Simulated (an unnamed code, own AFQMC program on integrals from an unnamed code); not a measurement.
**Breaking Al2–S3 in CH$_{4}$AlBrS, singlet**

```xyz
8

C    -0.0583    1.1642   -0.1824
Al   -0.3975   -0.7464   -0.1043
S     0.9844   -2.2318    0.7006
Br   -2.3441   -1.6038   -0.8699
H    -0.2015    1.5372   -1.2097
H    -0.7775    1.7029    0.4568
H     0.9574    1.4348    0.1443
H     1.9293   -1.3142    1.0089
```

Products: CH$_{3}$AlBr (doublet; CH3–Al–Br) and HS (doublet), each relaxed with PBE0/def2-SVP like the molecule; electronic energies without zero-point terms. Determinants: RHF, UHF and UHF in that order.

Basis def2-TZVP. Only valence electrons are correlated. The unnamed code and our own AFQMC program on the same integrals; the CISD trial comes from CCSD amplitudes, and released means the phaseless constraint is let go. Error bars are statistical, one sigma. No spin–orbit coupling. The errors of all members are added in quadrature.

No full CI on the walks' own integrals is used here. The released AFQMC energy serves as the reference, which it does only where one determinant dominates, the energy is flat over the last release times and near the phaseless one (40 meV or 2 meV an electron, half that with transition metals). On small molecules, where full CI could be run and the noise was under 10 meV, such values lay within 10 meV of it in 19 cases of 20, a flattering rate, since the rule was set on those same cases; what remains of the bias isn't in the error bar. Each member takes its own surest rung, up to full CI.

Errors are counted within def2-TZVP, not against nature.

Cautions: inner d shell frozen; no relativity below Rb; no spin-orbit coupling; CH₄AlBrS (singlet): the released value is read at 0.90 1/Eh with a noise of 25 meV, more than in the cases checked (meV from the phaseless value at times in 1/Eh: 2 ± 13 at 0.21, -3 ± 13 at 0.42, -17 ± 15 at 0.63, -11 ± 25 at 0.90); CH₃AlBr (doublet): the released value is read at 1.50 1/Eh with a noise of 11 meV, more than in the cases checked (meV from the phaseless value at times in 1/Eh: -7 ± 8 at 0.24, -10 ± 8 at 0.51, -15 ± 8 at 0.99, -18 ± 11 at 1.50).

Reference (AFQMC with the constraint released): 394.9 ± 2.6 kJ/mol.

```
        level  bond energy (kJ/mol)  error against released AFQMC (kJ/mol)
           HF                 298.7                            -96.3 ± 2.6
          MP2                 412.8                             17.8 ± 2.6
         CCSD                 388.7                             -6.3 ± 2.6
      CCSD(T)                 397.6                              2.7 ± 2.6
ph-AFQMC/CISD           396.4 ± 1.7                              1.4 ± 3.1
```

Correlation beyond CCSD(T) changes it by less than twice the noise. The perturbative (T) step is worth +9.0 kJ/mol.

Released energies are given only where the last usable release times agree within the noise; a slower fall can still hide under it.

Time and hardware: 16 timed runs behind this (inputs of 6 to 8 atoms), on 1 to 2 threads of AMD EPYC 7R13 (Zen 3), plus one NVIDIA H100 GPU for 4 of the runs. For example: PBE/def2-TZVP in the unnamed code (2 runs), 3.2 to 6.5 s each on one thread; CCSD(T)/def2-TZVP in the unnamed code (2 runs), 2.9 to 8.5 s each on one NVIDIA H100 GPU, with one thread; PBE0/def2-TZVP in the unnamed code (2 runs), 4.8 to 11 s each on one thread. The times give a sense of scale, and aren't a controlled comparison. The hosts and some GPUs were shared, so the times are rough. The unnamed code was a development build.
